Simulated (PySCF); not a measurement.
The scaffold allenyl-X carries different groups X. Gas-phase values, no solvent. One relaxed conformer stands for each flexible species; it need not be the lowest. Strings in code marks are SMILES.

Calculation: PBE-D3(BJ)/def2-TZVP // PBE0-D3(BJ)/def2-TZVP (PySCF). All candidates: neutral, multiplicity 1. Excitations are Tamm–Dancoff values on a coarser integration grid. The basis has no diffuse functions, so Rydberg states are missing or too high.

- LUMO = -2.35 eV
- S1 excitation (TDA) = 5.31 eV
- HOMO–LUMO gap = 4.73 eV

### Question
Which member has these values?
A. `C=C=CNC`
B. `C=C=CC`
C. `C=C=CC#N`
D. `C#CC=C=C`

### Answer
C, `C=C=CC#N`. The others give `C=C=CC`: -0.62 eV, 5.52 eV, 5.43 eV; `C#CC=C=C`: -1.68 eV, 4.95 eV, 4.30 eV; `C=C=CNC`: -0.79 eV, 3.96 eV, 3.84 eV
